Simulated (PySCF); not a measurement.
Gas-phase reaction: C₄H₆ (butadiene) + 2 H = C₄H₈ (1-butene)

Method: PySCF energies plus ideal-gas RRHO corrections (1 bar). The comparison is the NASA 1993 polynomial table, which mixes measured and estimated data. S°(298 K) at PBE0/def2-TZVP differs from the NASA 1993 table for C₄H₈ (1-butene) (-15 J/mol/K); whether the harmonic model or the table's entry is off was not settled. † marks an energy on the PBE0/def2-TZVP geometry and frequencies. CCSD(T) freezes the core. Open shells (unrestricted): H (multiplicity 2); the rest are closed-shell singlets. B3LYP is the form with VWN-RPA correlation. CCSD(T) isn't extrapolated to the basis-set limit. The harmonic model lacks anharmonicity and excited electronic states, which grow with temperature; levels with a mode under 35 cm⁻¹ are left out. Internal rotation in C₄H₆ (butadiene), C₄H₈ (1-butene) is treated as a harmonic vibration of one conformer, which makes the entropy rough.

log10 K (1 bar standard state):

| T (K) | table | B3LYP/def2-TZVP† | BLYP/def2-TZVP† | CCSD(T)/def2-SVP† |
|---|---|---|---|---|
| 500 | 46.4 | 44.5 | 42.2 | 44.0 |
| 800 | 24.6 | 23.2 | 21.8 | 22.9 |
| 1000 | 17.2 | 16.1 | 14.9 | 15.8 |
| 1200 | 12.2 | 11.3 | 10.3 | 11.0 |
| 1600 | 6.0 | 5.3 | 4.6 | 5.1 |
Ten kJ in ΔG° is worth 1.04 decades in K at 500 K and 0.33 at 1600 K.
